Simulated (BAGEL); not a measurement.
**[C4H5]+ (SMILES C[c+]1cc1) at 3 levels**

We compute a comparison of 3 runs (HF/3-21G, HF/6-31G*, HF/6-311+G**) of [C4H5]+. 

The results are computed with BAGEL 1.2.2.

### Step 1. Starting point

The species is [C4H5]+ (9 atoms), meant as a singlet with charge +1. SMILES: `C[c+]1cc1`. The C4–H9 distance was set to 1.390 Å, away from the relaxed value.

Bond lengths: C1–C2 1.424 Å, C2–C3 1.394 Å, C2–C4 1.394 Å, C3–C4 1.364 Å, C1–H5 1.098 Å, C1–H6 1.091 Å, C1–H7 1.091 Å, C3–H8 1.069 Å. Some angles: C1–C2–C3 150.7°, C1–C2–C4 150.7°, C3–C2–C4 58.6°, C2–C3–C4 60.7°, C2–C4–C3 60.7°, C2–C1–H5 107.7°, C2–C1–H6 111.9°, C2–C1–H7 112.0°, C2–C3–H8 150.3°, C4–C3–H8 149.0°. A long bond or contact: C4–H9 1.390 Å.

### Step 2. A single-point energy at HF/3-21G (density fitting with qzvpp-jkfit) (run 1)

Contents of input.json:

```json
{ "bagel": [

{
  "title": "molecule",
  "basis": "3-21g",
  "df_basis": "qzvpp-jkfit",
  "angstrom": true,
  "geometry": [
    { "atom": "C", "xyz": [       0.546786,       1.058516,      -0.937544 ] },
    { "atom": "C", "xyz": [       0.246316,      -0.070674,      -0.123084 ] },
    { "atom": "C", "xyz": [       0.547946,      -1.351194,       0.339106 ] },
    { "atom": "C", "xyz": [      -0.567654,      -0.718834,       0.805286 ] },
    { "atom": "H", "xyz": [       0.040226,       0.918546,      -1.902074 ] },
    { "atom": "H", "xyz": [       0.150806,       1.982606,      -0.513624 ] },
    { "atom": "H", "xyz": [       1.613166,       1.134626,      -1.153714 ] },
    { "atom": "H", "xyz": [       1.184746,      -2.210254,       0.346596 ] },
    { "atom": "H", "xyz": [      -1.690120,      -0.727440,       1.625270 ] }
  ]
},

{
  "title": "hf",
  "charge": 1
},

{
  "title": "print",
  "file": "orbitals.molden",
  "orbitals": true
}

]}
```

Started as:

```bash
$ BAGEL_NUM_THREADS=1 BAGEL input.json > input.out
```

What it wrote:

```text
* using 1 threads per process

  ===============================================================
  ===============================================================

  *** Geometry ***

  { "atom" : "C", "xyz" : [      1.033276,      2.000305,     -1.771701 ] },
  { "atom" : "C", "xyz" : [      0.465470,     -0.133555,     -0.232595 ] },
  { "atom" : "C", "xyz" : [      1.035468,     -2.553387,      0.640817 ] },
  { "atom" : "C", "xyz" : [     -1.072711,     -1.358399,      1.521770 ] },
  { "atom" : "H", "xyz" : [      0.076016,      1.735800,     -3.594399 ] },
  { "atom" : "H", "xyz" : [      0.284982,      3.746582,     -0.970609 ] },
  { "atom" : "H", "xyz" : [      3.048442,      2.144132,     -2.180203 ] },
  { "atom" : "H", "xyz" : [      2.238845,     -4.176775,      0.654972 ] },
  { "atom" : "H", "xyz" : [     -3.193864,     -1.374662,      3.071315 ] },

  Number of auxiliary basis functions:      390

  Since a DF basis is specified, we compute 2- and 3-index integrals:
    o Being stored without compression. Storage requirement is 0.007 GB

  Number of basis functions:       46
  Number of electrons      :       29

    * METHOD: MOLECULE                             0.09

  *** RHF ***

  === Nuclear Repulsion ===
   101.6301973220

      * DIIS with orbital gradients will be used.

  === RHF iteration (3-21g) ===
      0       -153.06473846          0.01627092           0.01
      1       -153.12268449          0.00461498           0.01
      2       -153.12725898          0.00164329           0.01
      3       -153.12781233          0.00026842           0.01
      4       -153.12782973          0.00010591           0.01
      5       -153.12783261          0.00001740           0.01
      6       -153.12783273          0.00000554           0.01
      7       -153.12783274          0.00000196           0.01
      8       -153.12783274          0.00000065           0.01
      9       -153.12783274          0.00000028           0.01
     10       -153.12783274          0.00000010           0.01
     11       -153.12783274          0.00000003           0.01
     12       -153.12783274          0.00000001           0.01
     13       -153.12783274          0.00000000           0.01
    * SCF iteration converged.

    * Permanent dipole moment:
           (    0.306205,     0.502224,    -0.414107) a.u.

    * METHOD: HF                                   0.22

    * METHOD: PRINT                                0.00

  ===============================================================
```

Run time: 0.46 s. Hardware: 1 thread of Arm Neoverse V2, shared host; peak memory 0.082 GiB.

### Step 3. The energy at HF/6-31G(d) (density fitting with qzvpp-jkfit, spherical functions) (run 2)

Contents of calc.json:

```json
{ "bagel": [

{
  "title": "molecule",
  "basis": "6-31gs.json",
  "df_basis": "qzvpp-jkfit",
  "angstrom": true,
  "geometry": [
    { "atom": "C", "xyz": [       0.546786,       1.058516,      -0.937544 ] },
    { "atom": "C", "xyz": [       0.246316,      -0.070674,      -0.123084 ] },
    { "atom": "C", "xyz": [       0.547946,      -1.351194,       0.339106 ] },
    { "atom": "C", "xyz": [      -0.567654,      -0.718834,       0.805286 ] },
    { "atom": "H", "xyz": [       0.040226,       0.918546,      -1.902074 ] },
    { "atom": "H", "xyz": [       0.150806,       1.982606,      -0.513624 ] },
    { "atom": "H", "xyz": [       1.613166,       1.134626,      -1.153714 ] },
    { "atom": "H", "xyz": [       1.184746,      -2.210254,       0.346596 ] },
    { "atom": "H", "xyz": [      -1.690120,      -0.727440,       1.625270 ] }
  ]
},

{ "title": "hf", "charge": 1 },

{ "title": "print", "file": "orbitals.molden", "orbitals": true }

]}
```

The basis set 6-31G* is read from a file made from the Basis Set Exchange's data (not shown).

Started as:

```bash
$ BAGEL_NUM_THREADS=1 BAGEL calc.json > calc.out
```

What it wrote:

```text
* using 1 threads per process

  ===============================================================
  ===============================================================

  *** Geometry ***

  { "atom" : "C", "xyz" : [      1.033276,      2.000305,     -1.771701 ] },
  { "atom" : "C", "xyz" : [      0.465470,     -0.133555,     -0.232595 ] },
  { "atom" : "C", "xyz" : [      1.035468,     -2.553387,      0.640817 ] },
  { "atom" : "C", "xyz" : [     -1.072711,     -1.358399,      1.521770 ] },
  { "atom" : "H", "xyz" : [      0.076016,      1.735800,     -3.594399 ] },
  { "atom" : "H", "xyz" : [      0.284982,      3.746582,     -0.970609 ] },
  { "atom" : "H", "xyz" : [      3.048442,      2.144132,     -2.180203 ] },
  { "atom" : "H", "xyz" : [      2.238845,     -4.176775,      0.654972 ] },
  { "atom" : "H", "xyz" : [     -3.193864,     -1.374662,      3.071315 ] },

  Number of auxiliary basis functions:      390

  Since a DF basis is specified, we compute 2- and 3-index integrals:
    o Being stored without compression. Storage requirement is 0.014 GB

  Number of basis functions:       66
  Number of electrons      :       29

    * METHOD: MOLECULE                             0.11

  *** RHF ***

  === Nuclear Repulsion ===
   101.6301973220

      * DIIS with orbital gradients will be used.

  === RHF iteration (6-31gs.json) ===
      0       -153.94314999          0.01319780           0.02
      1       -154.01195345          0.00374568           0.02
      2       -154.01748840          0.00147635           0.02
      3       -154.01820438          0.00024023           0.02
      4       -154.01822911          0.00009175           0.02
      5       -154.01823272          0.00001970           0.02
      6       -154.01823294          0.00000546           0.02
      7       -154.01823296          0.00000213           0.02
      8       -154.01823296          0.00000071           0.02
      9       -154.01823296          0.00000029           0.02
     10       -154.01823296          0.00000013           0.02
     11       -154.01823296          0.00000004           0.02
     12       -154.01823296          0.00000001           0.02
     13       -154.01823296          0.00000000           0.02
    * SCF iteration converged.

    * Permanent dipole moment:
           (    0.282081,     0.516252,    -0.422375) a.u.

    * METHOD: HF                                   0.34

    * METHOD: PRINT                                0.01

  ===============================================================
```

It took 0.62 s on 1 thread of Arm Neoverse V2, shared host; peak memory 0.082 GiB.

### Step 4. The energy at HF/6-311+G(d,p) (density fitting with qzvpp-jkfit) (run 3)

calc.json, as its differences from that of step 3:

```diff
@@ -4,3 +4,3 @@
   "title": "molecule",
-  "basis": "6-31gs.json",
+  "basis": "6-311+gss.json",
   "df_basis": "qzvpp-jkfit",
@@ -20,5 +20,12 @@
 
-{ "title": "hf", "charge": 1 },
+{
+  "title": "hf",
+  "charge": 1
+},
 
-{ "title": "print", "file": "orbitals.molden", "orbitals": true }
+{
+  "title": "print",
+  "file": "orbitals.molden",
+  "orbitals": true
+}
```

The basis set 6-311+G** is read from a file made from the Basis Set Exchange's data (not shown).

Started as:

```bash
$ BAGEL_NUM_THREADS=1 BAGEL calc.json > calc.out
```

What it wrote:

```text
* using 1 threads per process

  ===============================================================
  ===============================================================

  *** Geometry ***

  { "atom" : "C", "xyz" : [      1.033276,      2.000305,     -1.771701 ] },
  { "atom" : "C", "xyz" : [      0.465470,     -0.133555,     -0.232595 ] },
  { "atom" : "C", "xyz" : [      1.035468,     -2.553387,      0.640817 ] },
  { "atom" : "C", "xyz" : [     -1.072711,     -1.358399,      1.521770 ] },
  { "atom" : "H", "xyz" : [      0.076016,      1.735800,     -3.594399 ] },
  { "atom" : "H", "xyz" : [      0.284982,      3.746582,     -0.970609 ] },
  { "atom" : "H", "xyz" : [      3.048442,      2.144132,     -2.180203 ] },
  { "atom" : "H", "xyz" : [      2.238845,     -4.176775,      0.654972 ] },
  { "atom" : "H", "xyz" : [     -3.193864,     -1.374662,      3.071315 ] },

  Number of auxiliary basis functions:      390

  Since a DF basis is specified, we compute 2- and 3-index integrals:
    o Being stored without compression. Storage requirement is 0.043 GB

  Number of basis functions:      118
  Number of electrons      :       29

    * METHOD: MOLECULE                             0.17

  *** RHF ***

  === Nuclear Repulsion ===
   101.6301973220

      * DIIS with orbital gradients will be used.

  === RHF iteration (6-311+gss.json) ===
      0       -153.87740535          0.01818881           0.04
      1       -154.03012150          0.00798348           0.04
      2       -154.05269045          0.00186158           0.04
      3       -154.05457339          0.00064204           0.04
      4       -154.05476026          0.00010453           0.04
      5       -154.05476912          0.00002146           0.04
      6       -154.05476947          0.00000921           0.04
      7       -154.05476953          0.00000303           0.04
      8       -154.05476954          0.00000099           0.04
      9       -154.05476954          0.00000047           0.04
     10       -154.05476954          0.00000014           0.04
     11       -154.05476954          0.00000005           0.04
     12       -154.05476954          0.00000002           0.04
     13       -154.05476954          0.00000000           0.04
    * SCF iteration converged.

    * Permanent dipole moment:
           (    0.279524,     0.491237,    -0.408944) a.u.

    * METHOD: HF                                   0.69

    * METHOD: PRINT                                0.02

  ===============================================================
```

It took 1.1 s on 1 thread of Arm Neoverse V2, shared host; peak memory 0.13 GiB.

### Step 5. The series

```csv
run,level,energy (Eh),HOMO energy (eV),LUMO energy (eV),HOMO–LUMO gap (eV),wall time
1,HF/3-21G (density fitting with qzvpp-jkfit),-153.127833,-19.03,-2.63,16.40,0.46 s
2,"HF/6-31G* (density fitting with qzvpp-jkfit, spherical functions)",-154.018233,-18.87,-2.34,16.53,0.62 s
3,HF/6-311+G** (density fitting with qzvpp-jkfit),-154.054770,-18.84,-2.88,15.96,1.1 s
```

### Step 6. Summary of results

| quantity | value |
| --- | --- |
| run 3: total energy | -154.05477 Eh |
| run 3: HOMO energy | -18.84 eV |
| run 3: LUMO energy | -2.88 eV |
| run 3: HOMO–LUMO gap | 15.96 eV |

**Reading.** The HOMO–LUMO gap runs from 15.96 eV (HF/6-311+G**) to 16.53 eV (HF/6-31G*). All runs together took 2.1 s, the longest 1.1 s.
